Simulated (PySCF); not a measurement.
One formula, C4H11N, several structures.

PySCF, B3LYP/def2-SVPD, density fitting, gas phase; each molecule at its own PBE0-D3(BJ)/def2-SVP geometry, one conformer. Singlet excitations by full TDDFT with frozen cores, triplets by Tamm–Dancoff TDDFT and ionisation energies by ΔSCF, from the lowest of the holes tried. 

Torsions of the conformers computed, which needn't be the lowest (atom-mapped SMILES):
- `[CH3:1][C:2]([CH3:3])([CH3:4])[NH2:5]`: H–N5–C2–C1 -58°, H–N5–C2–C1 58°
- `[CH3:1][CH2:2][N:3]([CH3:4])[CH3:5]`: C1–C2–N3–C4 -64°
- `[CH3:1][CH2:2][C@@H:3]([CH3:4])[NH2:5]`: C1–C2–C3–C4 62°, H–N5–C3–C2 178°, H–N5–C3–C2 61°
- `[CH3:1][CH2:2][NH:3][CH2:4][CH3:5]`: C1–C2–N3–C4 180°, C2–N3–C4–C5 180°
- `[CH3:1][CH:2]([CH3:3])[CH2:4][NH2:5]`: C1–C2–C4–N5 176°, H–N5–C4–C2 173°, H–N5–C4–C2 -69°
- `[CH3:1][CH2:2][CH2:3][CH2:4][NH2:5]`: C1–C2–C3–C4 179°, C2–C3–C4–N5 178°, H–N5–C4–C3 64°, H–N5–C4–C3 -179°
- `[CH3:1][NH:2][CH:3]([CH3:4])[CH3:5]`: C1–N2–C3–C4 70°

Reference: `CC(C)(C)N`, with HOMO energy -6.69 eV, LUMO energy 0.23 eV, lowest singlet excitation 5.96 eV, lowest triplet excitation 5.76 eV, mean polarisability 61.7 au, dipole moment 1.23 D and vertical ionisation energy 9.24 eV.

Changes against it:

```csv
molecule,Δ electronic energy (kcal/mol),Δ HOMO energy (eV),Δ LUMO energy (eV),Δ lowest singlet excitation (eV),Δ lowest triplet excitation (eV),Δ mean polarisability (au),Δ dipole moment (D),Δ vertical ionisation energy (eV)
CCNCC,+6.9,+0.53,+0.26,-0.29,-0.28,+1.5,-0.40,-0.65
CC(C)CN,+3.1,+0.05,+0.23,+0.04,-0.02,-0.1,+0.05,+0.02
CCCCN,+3.5,+0.05,+0.27,+0.09,+0.02,+0.3,+0.02,+0.10
CNC(C)C,+7.8,+0.51,+0.21,-0.30,-0.29,+0.7,-0.32,-0.62
```

Rows whose labels were lost:

```json
{"row": "P", "Δ electronic energy (kcal/mol)": "+14.0", "Δ HOMO energy (eV)": "+0.80", "Δ LUMO energy (eV)": "+0.25", "Δ lowest singlet excitation (eV)": "-0.47", "Δ lowest triplet excitation (eV)": "-0.43", "Δ mean polarisability (au)": "+1.4", "Δ dipole moment (D)": "-0.82", "Δ vertical ionisation energy (eV)": "-1.04"}
{"row": "Q", "Δ electronic energy (kcal/mol)": "+1.9", "Δ HOMO energy (eV)": "+0.03", "Δ LUMO energy (eV)": "+0.20", "Δ lowest singlet excitation (eV)": "+0.10", "Δ lowest triplet excitation (eV)": "+0.05", "Δ mean polarisability (au)": "-0.1", "Δ dipole moment (D)": "-0.01", "Δ vertical ionisation energy (eV)": "+0.03"}
```

**Question.** Which row belongs to which of `CCN(C)C` and `CC[C@@H](C)N`?

**Answer.** P = `CCN(C)C` and Q = `CC[C@@H](C)N`. P and Q are told apart most clearly by the electronic energy (+14.0 against +1.9 kcal/mol); Q comes close to the labelled row of `CC(C)CN` in every column.

Timing: 7 timed runs behind this (TDDFT B3LYP/def2-SVPD; inputs of 16 atoms) took 30 to 74 s of wall time each (median 48 s), on one thread of Arm Neoverse V1 (where recorded). Some hosts were shared with other jobs.
